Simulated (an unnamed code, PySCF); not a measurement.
Wanted: the gas-phase enthalpy of formation of C[C@@H]1CC[C@H](C)C1 at 298 K. Reaction (SMILES): C[C@@H]1CC[C@H](C)C1 + 7 C (CH4) -> 7 CC (C2H6) [ethane]; bond separation energy.

Each molecule is optimised on its own at B3LYP-D3(BJ)/def2-TZVP (unnamed code), one conformer each, not searched for the lowest. Correlated levels leave the core frozen unless marked. UHF or UKS for open shells. No spin-orbit coupling. Non-relativistic. CBS marks a two-point X^-3 extrapolation of the correlation energy; Hartree-Fock from the larger set. The bracket is a focal-point correction in the basis named. Thermal terms are rigid-rotor harmonic-oscillator values from B3LYP-D3(BJ) frequencies (unnamed code or PySCF) at 298.15 K and 1 atm. 1 Eh = 627.5095 kcal/mol. PBE is always shown; the other two functionals were drawn at random. The atomisation route leaves out scalar relativity and anharmonic zero-point terms, the atoms' spin-orbit terms, and in the frozen-core level the core correlation. Atomic data: G2/97 table in ASE.

Tabulated enthalpies of formation of the partners: C (CH4) -17.8 kcal/mol, ATcT 1.112; CC (C2H6) -20.0 kcal/mol, ATcT 1.112. G2/97 and CRC values are older and not checked against later work.

| level | computed ΔH of the reaction (kcal/mol) | ΔHf by atomisation and measured atoms (kcal/mol) |
|---|---|---|
| PBE/def2-TZVPD (unnamed code) | 10.2 | -55.8 |
| B3LYP-D3(BJ)/def2-TZVPD (unnamed code + dftd3) | 12.0 | -29.3 |
| wB97M-V/def2-TZVPD (unnamed code) | 14.4 | -32.5 |
| RI-MP2/CBS(cc-pVTZ,cc-pVQZ)+[CCSD(T)-MP2]/cc-pVTZ (unnamed code) | 15.5 | -29.9 |

Problem. Derive ΔHf from the reaction at each level, and compare how far the levels part by the two routes.

Solution. 
The partners sum to -15.4 kcal/mol (products minus other reactants), so ΔHf = (-15.4 - ΔH):
- PBE/def2-TZVPD: -25.6; errors +6.9 by the reaction, -23.3 by atomisation
- B3LYP-D3(BJ)/def2-TZVPD: -27.4; errors +5.1 by the reaction, +3.2 by atomisation
- wB97M-V/def2-TZVPD: -29.8; errors +2.7 by the reaction, +0.0 by atomisation
- RI-MP2/CBS(cc-pVTZ,cc-pVQZ)+[CCSD(T)-MP2]/cc-pVTZ: -30.9; errors +1.6 by the reaction, +2.6 by atomisation
All levels span 5.3 kcal/mol by the reaction and 26.5 by atomisation; without PBE they span 3.5 and 3.2. The errors are against the measured -32.5 kcal/mol (CRC Handbook).
